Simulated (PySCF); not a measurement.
NMR data simulated for an unnamed compound:

1H NMR (300 MHz, computed): δ 10.11 (d, J = 3.3 Hz, 1H), 6.69 (qdq, J = 8.4, 3.3, 2.1 Hz, 1H), 2.41 (dq, J = 8.4, 2.3 Hz, 3H), 2.11 (quint, J = 2.3 Hz, 3H).

13C{1H} NMR (computed): δ 199.1 (CH), 153.7 (CH), 137.1 (C), 24.0 (CH3), 20.4 (CH3).

- GFN2-xTB structure
- J: B3LYP/pcJ-1 (without the spin–dipole term)
- σ from GIAO-PBE0/pcSseg-1
- run in PySCF 2.14
- single conformer, equivalent nuclei averaged, no relativistic terms, isolated molecule

References, each an isolated molecule treated in the same way: 1H and 13C against TMS.

Which of these does the molecule contain: a non-aromatic C=C double bond, a tert-butyl group, a heteroaromatic ring, a nitrile, an aldehyde?

Results:


- A non-aromatic C=C double bond: yes.
- A tert-butyl group: no.
- A heteroaromatic ring: no.
- A nitrile: no.
- An aldehyde: yes (δC 199.1; δH 10.11 (d)).

The data belong to `C(/C(=C\C)C)=O`, C5H8O; they needn't prove each group on their own.

Carbon signals by region: 1 in the far downfield region (above 160 ppm), 2 in the sp2 and nitrile region (100–160 ppm), 2 below 50 ppm. Above 160 ppm: 199.1, aldehyde carbonyl carbon.

Multiplet labels drop couplings under 1 Hz and merge nearly equal ones. Unscaled 3J(H,H) at this level run about 10 % above measured values. Shifts are as computed. Against solution values, carbons near 30 ppm lie about +3 ppm off and those near 130 ppm about +5 ppm. Of 1211 compounds with measured shifts, 218 miss one by over three times the rms of a fit or turn the order of signals round; such compounds aren't used in these exercises.

Wall time of the runs with 14 atoms in the input: PBE0/pcSseg-1 NMR shielding, 15 s; B3LYP/pcJ-1 indirect spin-spin coupling, 32 s. They ran on one thread (processor not recorded). This isn't a like-for-like benchmark.
